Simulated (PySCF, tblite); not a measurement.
**HICl−, a complex of two parts: infrared bands, NMR shifts and interaction energy**

What infrared bands, NMR shifts and interaction energy should one expect for `Cl` with `[I-]`?

Programs: tblite 0.8.0 and PySCF 2.14.0. All values are calculated, for the isolated system unless a continuum is named. Atoms count from 0, parts from 1.

## (1) The system as given

3 atoms, charge -1, multiplicity 1; geometry: rigid parts in contact. Parts: 1 = atoms 0–1, `Cl`, charge 0; 2 = atom 2, `[I-]`, charge -1.

## (2) Bringing the parts together with GFN2-xTB

The job: settings as JSON, then the geometry in Å.

```
{"job": {"kind": "dock", "xc": "GFN2-xTB", "basis": "xTB"}, "charge": -1, "multiplicity": 1, "parts": [{"atoms": "0-1", "charge": 0, "multiplicity": 1}, {"atoms": "2-2", "charge": -1, "multiplicity": 1}]}
Cl     0.638530    -0.004492    -0.000631
H     -0.638530     0.004492     0.000631
I     -0.478718    -2.537799     1.630800
```

Level: GFN2-xTB search for minima from random contacts, gas phase.

On the command line:

```console
OMP_NUM_THREADS=1 python cluster_run.py task.json out
```

The driver reads the jobs from task.json and runs them one after another.

Output:

```text
step      E/eV     max force
  0    -247.87969    1.107
  1    -247.90924    1.018
  2    -248.09361    0.534
  3    -248.17232    0.763
  4    -248.21985    0.935
  5    -248.25515    0.810
  6    -248.30206    0.395
  7    -248.32453    0.485
  8    -248.34982    0.291
  9    -248.35328    0.636
 10    -248.37214    0.369
 11    -248.38717    0.380
 12    -248.39952    0.544
 13    -248.43115    0.416
 14    -248.48226    0.519
 15    -248.51932    0.567
 16    -248.53954    0.958
 17    -248.55250    1.155
 18    -248.57604    0.931
 19    -248.68354    0.565
 20    -248.80006    0.670
 21    -248.92330    0.516
 22    -248.99040    0.477
 23    -248.99803    0.513
 24    -249.03114    0.698
 25    -249.03484    0.314
 26    -249.04796    0.128
 27    -249.05010    0.073
 28    -249.05046    0.029
 29    -249.05054    0.001

distinct minima (kcal/mol above the one taken): 0.00
binding energy -24.642 kcal/mol
```

Step by step:

```
step  energy from step 0 (eV)  largest force (eV/Å)
   0                   0.0000                1.1064
   1                  -0.0296                1.0174
   2                  -0.2139                0.5334
   3                  -0.2926                0.7628
   4                  -0.3402                0.9341
   5                  -0.3755                0.8100
   6                  -0.4224                0.3946
   7                  -0.4448                0.4855
   8                  -0.4701                0.2908
   9                  -0.4736                0.6367
  10                  -0.4924                0.3691
  11                  -0.5075                0.3803
  12                  -0.5198                0.5449
  13                  -0.5515                0.4164
  14                  -0.6026                0.5193
  15                  -0.6396                0.5672
  16                  -0.6598                0.9582
  17                  -0.6728                1.1550
  18                  -0.6963                0.9310
  19                  -0.8038                0.5651
  20                  -0.9204                0.6700
  21                  -1.0436                0.5160
  22                  -1.1107                0.4764
  23                  -1.1183                0.5132
  24                  -1.1514                0.6982
  25                  -1.1551                0.3146
  26                  -1.1683                0.1283
  27                  -1.1704                0.0732
  28                  -1.1708                0.0291
  29                  -1.1709                0.0000
```

Distances of close pairs at the start and the end, largest changes first:

```
  bond  before (Å)  after (Å)  change (Å)
 H1–I2       3.024      1.665      -1.360
Cl0–H1       1.277      1.814      +0.537
```

Bonds of the start that broke: Cl0–H1.

Bonds that formed: H1–I2.

Contacts between the parts in the structure taken on (a selection, picked against the atoms' radii; other short pairs can be missing):

```
  atoms  distance (Å)  kind (by distance and angle)  angle (°)
H1···I2          1.67              bonding distance          –
```

## (3) Infrared spectrum: GFN2-xTB

The job: settings as JSON, then the geometry in Å.

```
{"job": {"kind": "ir", "xc": "GFN2-xTB", "basis": "xTB"}, "charge": -1, "multiplicity": 1, "parts": [{"atoms": "0-1", "charge": 0, "multiplicity": 1}, {"atoms": "2-2", "charge": -1, "multiplicity": 1}]}
Cl     0.153899     0.614765    -0.395259
H     -0.168344    -0.887228     0.570142
I     -0.464273    -2.265336     1.455917
```

Level: GFN2-xTB harmonic vibrations, gas phase.

Output:

```text
mode    cm-1     km/mol
  1     197.2    111.72
  2     673.5     46.88
  3     673.6     46.93
  4    1316.1   2635.83
```

The strongest bands and the atoms that carry them:

```
cm⁻¹  km/mol              atoms
 197   111.7  Cl0 79 %, I2 21 %
 674    46.9            H1 99 %
 674    46.9            H1 99 %
1316  2635.8            H1 99 %
```

Strongest bands of the parts alone (cm⁻¹, km/mol): part 1: 2512 (147).

On forming the cluster at 298.15 K and 1 atm (harmonic, kcal/mol): zero-point energy +0.50, all enthalpy terms beyond the electronic energy -0.47, −TΔS +6.70.

## (4) Optimising the geometry at PBE0-D3(BJ)/def2-SVP

The job: settings as JSON, then the geometry in Å.

```
{"job": {"xc": "PBE0", "basis": "def2-SVP", "d3": "d3bj", "grid": 2, "kind": "geom", "shake": 0.01}, "charge": -1, "multiplicity": 1, "parts": [{"atoms": "0-1", "charge": 0, "multiplicity": 1}, {"atoms": "2-2", "charge": -1, "multiplicity": 1}]}
Cl     0.174308     0.589208    -0.391078
H     -0.174022    -0.891754     0.567986
I     -0.484473    -2.267655     1.447265
```

Output:

```text
step   0  E = -758.30127084  max force = 0.042849
step   1  E = -758.31540279  max force = 0.023804
step   2  E = -758.31909262  max force = 0.019929
step   3  E = -758.30250859  max force = 0.117982
step   4  E = -758.32293177  max force = 0.016494
step   5  E = -758.32442848  max force = 0.005573
step   6  E = -758.32482278  max force = 0.001221
step   7  E = -758.32486248  max force = 0.000442
step   8  E = -758.32486412  max force = 0.000036
optimisation converged
```

It took 9.8 s on 1 thread of Arm Neoverse V1, shared host.

Step by step: (the energy doesn't fall at every step)

```
step  energy from step 0 (eV)  largest force component (eV/Å)
   0                   0.0000                          2.2034
   1                  -0.3845                          1.2241
   2                  -0.4850                          1.0248
   3                  -0.0337                          6.0669
   4                  -0.5894                          0.8482
   5                  -0.6302                          0.2866
   6                  -0.6409                          0.0628
   7                  -0.6420                          0.0227
   8                  -0.6420                          0.0019
```

Distances of close pairs at the start and the end, largest changes first:

```
  bond  before (Å)  after (Å)  change (Å)
 H1–I2       1.662      2.266      +0.604
Cl0–H1       1.798      1.373      -0.425
```

The next job starts from the end point, and lists it.

```
                         at the end point         value
  point group (found at 0.08 Å tolerance)         Cinfv
rotational constants (GHz, main isotopes)  1.384, 1.384
```

Contacts at the end point (a selection, picked against the atoms' radii; other short pairs can be missing):

```
  atoms  distance (Å)  kind (by distance and angle)  angle (°)
H1···I2          2.27                 hydrogen bond        180
```

Against the parts relaxed at this level the binding energy is -19.41 kcal/mol, without counterpoise.

## (5) Shielding tensors: PBE0/def2-SVP+pcSseg-1

The job: settings as JSON, then the geometry in Å.

```
{"job": {"kind": "nmr", "xc": "PBE0", "basis": {"default": "pcSseg-1", "I": "def2-SVP"}}, "charge": -1, "multiplicity": 1, "parts": [{"atoms": "0-1", "charge": 0, "multiplicity": 1}, {"atoms": "2-2", "charge": -1, "multiplicity": 1}]}
Cl     0.153895     0.523977    -0.344998
H     -0.104800    -0.610976     0.383240
I     -0.533295    -2.483195     1.585911
```

With the program's defaults for keys left out, this is: GIAO PBE0/pcSseg-1 I:def2-SVP NMR shielding, scalar relativity only through core potentials, gas phase.

Output:

```text
coarse grid: 16816 points
cycle   1  E = -756.9317528023  dE = -2.983e+01  |g| = 2.866e+00  |ddm| = 8.234e+00
cycle   2  E = -757.1515895458  dE = -2.198e-01  |g| = 2.376e+00  |ddm| = 8.398e+00
cycle   3  E = -758.4059124804  dE = -1.254e+00  |g| = 3.851e-01  |ddm| = 5.302e+00
cycle   4  E = -758.4463264178  dE = -4.041e-02  |g| = 1.933e-01  |ddm| = 9.263e-01
cycle   5  E = -758.4551021742  dE = -8.776e-03  |g| = 1.404e-02  |ddm| = 2.414e-01
cycle   6  E = -758.4551617268  dE = -5.955e-05  |g| = 1.217e-03  |ddm| = 3.037e-02
cycle   7  E = -758.4551621729  dE = -4.461e-07  |g| = 2.080e-04  |ddm| = 2.707e-03
final grid: 31168 points
cycle   8  E = -758.4551722214  dE = -5.409e-09  |g| = 1.810e-04  |ddm| = 6.477e-04
cycle   9  E = -758.4551722235  dE = -2.132e-09  |g| = 1.670e-04  |ddm| = 5.530e-04
cycle  10  E = -758.4551722329  dE = -9.434e-09  |g| = 4.748e-06  |ddm| = 2.528e-04
cycle  11  E = -758.4551722329  dE = -6.594e-12  |g| = 7.468e-07  |ddm| = 5.359e-06
converged SCF energy = -758.4551722329

GIAO shielding tensors (ppm)
atom      isotropic    diamagn.    paramagn.     s11        s22        s33       span
  0 Cl     883.571    1147.654    -264.083    748.739    748.740   1153.234    404.495
  1 H       20.246      21.051      -0.805      3.230      3.230     54.276     51.045
  2 I          nan         nan         nan        nan        nan        nan        nan

== part 1 alone, relaxed ==
coarse grid: 2248 points
cycle   1  E = -460.6124608922  dE = -4.413e-02  |g| = 1.946e-01  |ddm| = 9.755e-01
cycle   2  E = -460.6168048872  dE = -4.344e-03  |g| = 1.789e-01  |ddm| = 4.108e-01
cycle   3  E = -460.6248867521  dE = -8.082e-03  |g| = 9.652e-03  |ddm| = 1.855e-01
cycle   4  E = -460.6248957128  dE = -8.961e-06  |g| = 4.884e-04  |ddm| = 5.369e-03
final grid: 17120 points
cycle   5  E = -460.6295608296  dE = -5.573e-06  |g| = 2.594e-03  |ddm| = 4.742e-03
cycle   6  E = -460.6295610446  dE = -2.149e-07  |g| = 1.675e-03  |ddm| = 3.179e-03
cycle   7  E = -460.6295614651  dE = -4.205e-07  |g| = 1.716e-04  |ddm| = 1.637e-03
cycle   8  E = -460.6295614731  dE = -7.962e-09  |g| = 1.615e-05  |ddm| = 1.936e-04
cycle   9  E = -460.6295614731  dE = -6.872e-11  |g| = 3.492e-06  |ddm| = 1.557e-05
converged SCF energy = -460.6295614731

GIAO shielding tensors (ppm)
atom      isotropic    diamagn.    paramagn.     s11        s22        s33       span
  0 Cl     943.412    1146.320    -202.907    840.545    840.545   1149.147    308.602
  1 H       30.431      28.495       1.936     23.387     23.387     44.520     21.133

== part 2 alone, relaxed ==
coarse grid: 8032 points
cycle   1  E = -296.3843440054  dE = -2.982e+01  |g| = 2.805e+00  |ddm| = 7.950e+00
cycle   2  E = -297.0452862056  dE = -6.609e-01  |g| = 2.079e+00  |ddm| = 7.169e+00
cycle   3  E = -297.7887262385  dE = -7.434e-01  |g| = 1.087e-01  |ddm| = 2.914e+00
cycle   4  E = -297.7915196885  dE = -2.793e-03  |g| = 8.764e-03  |ddm| = 2.231e-01
cycle   5  E = -297.7915452789  dE = -2.559e-05  |g| = 9.060e-04  |ddm| = 2.080e-02
cycle   6  E = -297.7915454379  dE = -1.590e-07  |g| = 1.336e-05  |ddm| = 1.422e-03
final grid: 14048 points
cycle   7  E = -297.7915452875  dE = -3.166e-11  |g| = 1.130e-05  |ddm| = 4.996e-05
converged SCF energy = -297.7915452875

GIAO shielding tensors (ppm)
atom      isotropic    diamagn.    paramagn.     s11        s22        s33       span
  0 I          nan         nan         nan        nan        nan        nan        nan
```

It took 2.8 s on 1 thread of Arm Neoverse V1, shared host.

The references, computed at this level on geometries of the same kind, shield at (ppm): $^{1}$H TMS 31.27, $^{35}$Cl HCl 943. Their shielding less the atom's gives the shift. The references are single molecules in the gas phase.

```
atoms             environment  σ (ppm)  δ (ppm)
   H1  hydrogen on a chlorine    20.25    11.02
  Cl0    chlorine bonded to H      884       60
```

Atoms past Kr carry core potentials, so their printed shieldings have no meaning and are left out of the table.

Charges from the same density, by scheme (e):

```
atoms  Mulliken  ESP fit
  Cl0     -0.43    -0.43
   I2     -0.79    -0.79
```

With diffuse functions Mulliken charges and Mayer bond orders lose their meaning; the other schemes are steadier.

What binding changes (parts relaxed alone, same level, their own basis):

```
atom  σ alone (ppm)  σ in the cluster  shift on binding (ppm)
 Cl0         943.41            883.57                  +59.84
  H1          30.43             20.25                  +10.19
```

## (6) Interaction energy: PBE0-D3(BJ)/def2-TZVPD

The job: settings as JSON, then the geometry in Å.

```
{"job": {"kind": "inter", "xc": "PBE0", "basis": "def2-TZVPD", "disp": "d3bj", "pairs": false}, "charge": -1, "multiplicity": 1, "parts": [{"atoms": "0-1", "charge": 0, "multiplicity": 1}, {"atoms": "2-2", "charge": -1, "multiplicity": 1}]}
Cl     0.153895     0.523977    -0.344998
H     -0.104800    -0.610976     0.383240
I     -0.533295    -2.483195     1.585911
```

Method: PBE0-D3(BJ)/def2-TZVPD interaction energy, counterpoise and uncorrected, gas phase.

Output:

```text
part 1, own basis, geometry of the cluster
coarse grid: 2248 points
cycle   1  E = -460.6454729532  dE = -8.374e-02  |g| = 2.079e-01  |ddm| = 7.119e-01
cycle   2  E = -460.6460918212  dE = -6.189e-04  |g| = 2.288e-01  |ddm| = 3.579e-01
cycle   3  E = -460.6606549709  dE = -1.456e-02  |g| = 1.622e-02  |ddm| = 1.792e-01
cycle   4  E = -460.6606805559  dE = -2.558e-05  |g| = 2.546e-03  |ddm| = 7.959e-03
cycle   5  E = -460.6606818747  dE = -1.319e-06  |g| = 1.361e-03  |ddm| = 2.749e-03
final grid: 17120 points
cycle   6  E = -460.6615086248  dE = -5.794e-06  |g| = 1.912e-03  |ddm| = 6.809e-03
cycle   7  E = -460.6615086132  dE =  1.162e-08  |g| = 1.492e-03  |ddm| = 1.794e-03
cycle   8  E = -460.6615090841  dE = -4.709e-07  |g| = 2.194e-04  |ddm| = 1.099e-03
cycle   9  E = -460.6615090990  dE = -1.490e-08  |g| = 8.424e-06  |ddm| = 1.701e-04
cycle  10  E = -460.6615090990  dE = -9.493e-12  |g| = 5.688e-06  |ddm| = 1.259e-05
converged SCF energy = -460.6615090990

part 2, own basis, geometry of the cluster
coarse grid: 8032 points
cycle   1  E = -296.0223456559  dE = -4.062e+01  |g| = 3.339e+00  |ddm| = 1.881e+01
cycle   2  E = -293.6317305535  dE =  2.391e+00  |g| = 3.775e+00  |ddm| = 9.707e+00
cycle   3  E = -297.6402754021  dE = -4.009e+00  |g| = 6.301e-01  |ddm| = 6.922e+00
cycle   4  E = -297.7596634404  dE = -1.194e-01  |g| = 3.798e-01  |ddm| = 2.165e+00
cycle   5  E = -297.8125526104  dE = -5.289e-02  |g| = 4.112e-02  |ddm| = 6.259e-01
cycle   6  E = -297.8131854409  dE = -6.328e-04  |g| = 5.582e-04  |ddm| = 7.816e-02
cycle   7  E = -297.8131859143  dE = -4.733e-07  |g| = 3.438e-04  |ddm| = 4.339e-03
final grid: 14048 points
cycle   8  E = -297.8131855482  dE = -3.878e-09  |g| = 3.942e-04  |ddm| = 1.320e-03
cycle   9  E = -297.8131855480  dE =  1.648e-10  |g| = 4.230e-04  |ddm| = 1.185e-03
cycle  10  E = -297.8131855846  dE = -3.655e-08  |g| = 1.058e-05  |ddm| = 5.741e-04
cycle  11  E = -297.8131855846  dE = -4.229e-11  |g| = 3.179e-07  |ddm| = 2.172e-05
converged SCF energy = -297.8131855846

part 1, own basis, relaxed alone
coarse grid: 2248 points
cycle   1  E = -460.6539459368  dE = -4.479e-02  |g| = 1.875e-01  |ddm| = 7.423e-01
cycle   2  E = -460.6560479519  dE = -2.102e-03  |g| = 1.889e-01  |ddm| = 3.137e-01
cycle   3  E = -460.6654257381  dE = -9.378e-03  |g| = 1.501e-02  |ddm| = 1.504e-01
cycle   4  E = -460.6654476945  dE = -2.196e-05  |g| = 2.699e-03  |ddm| = 7.306e-03
cycle   5  E = -460.6654492540  dE = -1.560e-06  |g| = 1.101e-03  |ddm| = 2.546e-03
final grid: 17120 points
cycle   6  E = -460.6659170883  dE = -4.410e-06  |g| = 2.181e-03  |ddm| = 7.358e-03
cycle   7  E = -460.6659171227  dE = -3.437e-08  |g| = 1.811e-03  |ddm| = 2.549e-03
cycle   8  E = -460.6659177492  dE = -6.264e-07  |g| = 1.516e-04  |ddm| = 1.377e-03
cycle   9  E = -460.6659177559  dE = -6.722e-09  |g| = 2.193e-05  |ddm| = 1.070e-04
cycle  10  E = -460.6659177560  dE = -1.075e-10  |g| = 4.867e-06  |ddm| = 1.710e-05
converged SCF energy = -460.6659177560

part 2, own basis, relaxed alone: E = -297.8131855846 (as before)

cluster
final grid: 31168 points
cycle   1  E = -758.5008411899  dE = -2.935e-02  |g| = 1.155e-01  |ddm| = 6.445e-01
cycle   2  E = -758.5008853389  dE = -4.415e-05  |g| = 1.427e-01  |ddm| = 2.154e-01
cycle   3  E = -758.5045620643  dE = -3.677e-03  |g| = 1.037e-02  |ddm| = 1.021e-01
cycle   4  E = -758.5045910777  dE = -2.901e-05  |g| = 3.967e-03  |ddm| = 1.130e-02
cycle   5  E = -758.5045952419  dE = -4.164e-06  |g| = 1.611e-03  |ddm| = 5.762e-03
cycle   6  E = -758.5045959417  dE = -6.998e-07  |g| = 3.312e-04  |ddm| = 1.606e-03
cycle   7  E = -758.5045959674  dE = -2.563e-08  |g| = 4.870e-05  |ddm| = 4.234e-04
cycle   8  E = -758.5045959682  dE = -8.324e-10  |g| = 7.840e-06  |ddm| = 9.305e-05
converged SCF energy = -758.5045959682

part 1 in the basis of the cluster
final grid: 31168 points
cycle   1  E = -460.6616303494  dE = -1.232e-04  |g| = 8.092e-04  |ddm| = 1.798e-01
cycle   2  E = -460.6616305206  dE = -1.713e-07  |g| = 3.512e-04  |ddm| = 5.311e-03
cycle   3  E = -460.6616305359  dE = -1.528e-08  |g| = 1.569e-04  |ddm| = 4.873e-04
cycle   4  E = -460.6616305417  dE = -5.779e-09  |g| = 2.410e-05  |ddm| = 1.385e-04
cycle   5  E = -460.6616305419  dE = -1.656e-10  |g| = 3.561e-06  |ddm| = 1.906e-05
converged SCF energy = -460.6616305419

part 2 in the basis of the cluster
final grid: 31168 points
cycle   1  E = -297.8126009187  dE = -3.473e-05  |g| = 3.094e-03  |ddm| = 1.170e-01
cycle   2  E = -297.8126014973  dE = -5.785e-07  |g| = 3.481e-03  |ddm| = 1.330e-02
cycle   3  E = -297.8126044002  dE = -2.903e-06  |g| = 1.786e-04  |ddm| = 5.058e-03
cycle   4  E = -297.8126044172  dE = -1.696e-08  |g| = 3.896e-05  |ddm| = 5.957e-04
cycle   5  E = -297.8126044179  dE = -6.947e-10  |g| = 1.930e-06  |ddm| = 1.711e-04
converged SCF energy = -297.8126044179

Interaction energy (kcal/mol)
  counterpoise      -19.929
  uncorrected       -20.030
  dispersion part    -0.877
  deformation         2.766
  binding           -17.163

Decomposition of the uncorrected value (kcal/mol)
  electrostatic     -20.977
  Pauli              22.597
  orbital           -20.774
  dispersion         -0.877

Charge of each part in the cluster: -0.117 -0.883
```

Run time: 3.6 s. Hardware: 1 thread of Arm Neoverse V1, shared host.

Contacts at this geometry (a selection, picked against the atoms' radii; other short pairs can be missing):

```
  atoms  distance (Å)  kind (by distance and angle)  angle (°)
H1···I2          2.27                 hydrogen bond        180
```

The decomposition goes in steps from the parts' own densities: electrostatics between them unchanged, then the rise on making their orbitals orthogonal (called Pauli here; it holds the exchange-correlation between the parts too, so it can be small or negative at long range), then orbital relaxation, then the dispersion term. Charges of the parts share the cluster's density out in proportion to the parts' own densities.

The SCF energies in the log hold no dispersion term; the tabulated energies do.

The parts:

```
part  SMILES  deformation (kcal/mol)  HOMO alone (eV)  charge in the cluster (e)
   1      Cl                    2.77            -9.50                     -0.117
   2    [I-]                    0.00            -1.13                     -0.883
```

## (7) Infrared spectrum: PBE0-D3(BJ)/def2-SVP

The job: settings as JSON, then the geometry in Å.

```
{"job": {"kind": "irdft", "xc": "PBE0", "basis": "def2-SVP", "disp": "d3bj", "grid": 2}, "charge": -1, "multiplicity": 1, "parts": [{"atoms": "0-1", "charge": 0, "multiplicity": 1}, {"atoms": "2-2", "charge": -1, "multiplicity": 1}]}
Cl     0.153895     0.523977    -0.344998
H     -0.104800    -0.610976     0.383240
I     -0.533295    -2.483195     1.585911
```

Level: PBE0-D3(BJ)/def2-SVP harmonic vibrations by differences of gradients, gas phase.

Output:

```text
coarse grid: 16816 points
cycle   1  E = -756.8046993703  dE = -2.984e+01  |g| = 2.867e+00  |ddm| = 8.218e+00
cycle   2  E = -757.0838408704  dE = -2.791e-01  |g| = 2.357e+00  |ddm| = 7.804e+00
cycle   3  E = -758.2872684057  dE = -1.203e+00  |g| = 3.327e-01  |ddm| = 4.222e+00
cycle   4  E = -758.3188643444  dE = -3.160e-02  |g| = 1.409e-01  |ddm| = 8.248e-01
cycle   5  E = -758.3248092619  dE = -5.945e-03  |g| = 1.342e-02  |ddm| = 2.181e-01
cycle   6  E = -758.3248608399  dE = -5.158e-05  |g| = 4.838e-03  |ddm| = 2.407e-02
cycle   7  E = -758.3248681404  dE = -7.300e-06  |g| = 8.731e-04  |ddm| = 6.907e-03
final grid: 31168 points
cycle   8  E = -758.3248639752  dE = -7.564e-08  |g| = 7.211e-04  |ddm| = 2.210e-03
cycle   9  E = -758.3248640111  dE = -3.589e-08  |g| = 6.188e-04  |ddm| = 1.726e-03
cycle  10  E = -758.3248641220  dE = -1.109e-07  |g| = 2.828e-05  |ddm| = 7.776e-04
cycle  11  E = -758.3248641222  dE = -2.269e-10  |g| = 1.368e-06  |ddm| = 4.156e-05
converged SCF energy = -758.3248641222

mode    cm-1     km/mol
  1     143.9     15.58
  2     588.1     21.24
  3     589.1     21.64
  4    2003.1   3597.42
```

It took 21 s on 1 thread of Arm Neoverse V1, shared host.

The strongest bands and the atoms that carry them:

```
cm⁻¹  km/mol              atoms
 144    15.6  Cl0 75 %, I2 22 %
 588    21.2            H1 99 %
 589    21.6            H1 99 %
2003  3597.4            H1 97 %
```

Strongest bands of the parts alone (cm⁻¹, km/mol): part 1: 3018 (37).

On forming the cluster at 298.15 K and 1 atm (harmonic, kcal/mol): zero-point energy +0.44, all enthalpy terms beyond the electronic energy -0.42, −TΔS +6.41.

(Part 1 of 2 ends here.)
